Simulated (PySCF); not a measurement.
We consider cubic BN, described by EOM-CCSD in PySCF (GTH pseudopotentials, Gaussian basis, TZ basis).

The same calculation (at the measured cell, 5.910 Å³/atom) with different numerical settings; throughout: k mesh 2×2×2:

| run | orbitals correlated | gap over the k-points evaluated (eV) | rough time |
|---|---|---|---|
| 1 | 14 | 4.220 | 10 core-min |
| 2 | 27 | 4.261 | 100 core-min |
| 3 | 40 | [?] | 7 core-h |

Problem. Complete the blanks.

Solution. 
- 3, gap over the k-points evaluated (eV): 4.336

In the column gap over the k-points evaluated (eV) the first row differs from the last by -0.116 and the next to last by -0.075.

The last row is no converged limit: the 2×2×2 mesh, with no finite-size correction, leaves all these gaps far below that of bulk cubic BN. Only the change with the number of correlated orbitals is shown here.
